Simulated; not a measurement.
Input file:

```yaml
crystal:
  periodic: [false, false, false]
  atoms:
    - {symbol: Cl, position_ang: [0.094688, -0.366559, 1.698665]}
    - {symbol: Si, position_ang: [-0.068606, 0.864958, 0.043229]}
    - {symbol: P, position_ang: [-0.091723, -0.349734, -1.914192]}
    - {symbol: H, position_ang: [1.399738, -0.460901, -2.130226]}
basis:
  gaussian: {orbitals: cc-pVDZ}
magnetization: {spin_polarized: false, initial_magnetization: 3}
hamiltonian: {xc: hf}
accuracy: high
scf: {lower_state_search: light}
output: {orbitals: {seedname: orbitals}}
```

```sh
$ dft run in.yaml --threads 1 --pin off --events-out ev --progress --plain --max-ram 2393MiB
```

The program prints:

```
1266 factors; integrals over basis functions are off by at most 3.4e-9 eV
mean field evaluation 1: about -29651.2624 eV, gradient 1.2e1 eV
mean field evaluation 2: about -29651.2968 eV, gradient 1.2e1 eV
mean field evaluation 4: about -29652.4317 eV, gradient 2.0e0 eV
mean field evaluation 8: about -29652.5524 eV, gradient 5.0e-1 eV
mean field evaluation 16: about -29652.5643 eV, gradient 5.0e-7 eV
mean field -29652.56431749 eV, -1089.7116394376 hartree, gradient 2.5e-8 eV, S^2 3.750000; 1 other end points of the search recorded, 0 dependent functions left out
reference -29652.56431749 eV, -1089.7116394376 hartree; 25, 22 occupied and 34, 37 virtual orbitals, 1266 factors
Total energy: -29652.56431749 eV, -1089.7116394376 hartree
```

Ran on 1 thread of Arm Neoverse V2, shared host: 1.5 s wall, 0.17 GiB peak host memory.
